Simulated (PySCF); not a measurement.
Isomers of C3H3N3, one GFN2-xTB conformer each. Single-point energies are computed at PBE0/pcSseg-1 (PySCF, gas phase, no added dispersion term), electronic only.

```
  SMILES  GFN2-xTB relative energy (kJ/mol)
c1cnncn1                              102.7
c1ncncn1                                0.0
c1cnnnc1                              158.8
```

Task: What does PBE0/pcSseg-1 give for the same structures?

Result: 
```csv
SMILES,PBE0/pcSseg-1 E (Eh),PBE0/pcSseg-1 (kJ/mol),GFN2-xTB (kJ/mol),point group
c1ncncn1,-280.01006,0.0,0.0,D3h
c1cnncn1,-279.96526,117.6,102.7,Cs
c1cnnnc1,-279.93851,187.9,158.8,C2v
```

Both levels put the same isomer lowest; measured from each level's own lowest isomer, the values differ by up to 29.1 kJ/mol (c1cnnnc1: 158.8 against 187.9). As drawn, the highest has an N–N linkage, which the lowest lacks.

Task: Which frontier levels, dipoles and rotational constants go with these structures?

Result: 
```tsv
SMILES	HOMO (eV, PBE0/pcSseg-1)	LUMO (eV)	dipole (D)	A, B, C (MHz)
c1ncncn1	-8.08	-1.64	0.00	6575, 6575, 3287
c1cnncn1	-6.98	-2.16	2.66	6671, 6314, 3244
c1cnnnc1	-7.20	-1.96	5.08	6488, 6429, 3229
```

Cost: 3 timed runs behind this (PBE0/pcSseg-1 NMR shielding; inputs of 9 atoms) took 7.3 to 10 s of wall time each, on one thread of Arm Neoverse V1 (where recorded). Some hosts were shared with other jobs.
